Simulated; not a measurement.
Spin states of methyl formate, started from a rough parent molecule geometry. Each multiplicity (1, 3) was relaxed separately from this start (or a copy with other small noise):

```xyz
8

C     -1.0215    -0.1614     0.0731
O      0.3085    -0.7045     0.2352
C      1.3164     0.1441    -0.0432
O      1.1854     1.2846    -0.4217
H     -1.1936     0.1463    -0.9860
H     -1.6808    -0.9883     0.3290
H     -1.1804     0.6603     0.6890
H      2.2659    -0.3812     0.1246
```

Charge 0. Energies are electronic, without zero-point terms. Runs at multiplicity 5 are not shown (unconverged, doubtful or too high), so this orders the listed states alone. The multiplicity alone is fixed; the spatial state is the one that the search reached.

### Question
Which multiplicity is lowest with PBE0/def2-TZVP (unrestricted), and by how much?

### Answer
Singlet < triplet. The singlet lies lowest; the triplet follows 97.4 kcal/mol above it.

| state | ΔE (kcal/mol) | <S²> | point group | bonding | Hessian |
|---|---|---|---|---|---|
| singlet | 0.0 | 0.00 | Cs | same bonds | minimum |
| triplet | 97.4 | 2.01 | C1 | same bonds | minimum |

- singlet: Distances (Å): C1–O2 1.428, C1–H5 1.091, C1–H6 1.087, C1–H7 1.091, O2–C3 1.330, C3–O4 1.196, C3–H8 1.100; angles (°): O2–C1–H5 110.5, O2–C1–H6 105.8, O2–C1–H7 110.5, H5–C1–H6 110.6, H5–C1–H7 108.9, H6–C1–H7 110.6, C1–O2–C3 115.3, O2–C3–O4 125.8 (the first ones only).
- triplet: Bond lengths (Å): C1–O2 1.420, C1–H5 1.094, C1–H6 1.089, C1–H7 1.094, O2–C3 1.360, C3–O4 1.343, C3–H8 1.098; angles (°): O2–C1–H5 111.3, O2–C1–H6 106.3, O2–C1–H7 110.6, H5–C1–H6 109.4, H5–C1–H7 109.5, H6–C1–H7 109.8, C1–O2–C3 114.6, O2–C3–O4 116.6 (the first ones only).
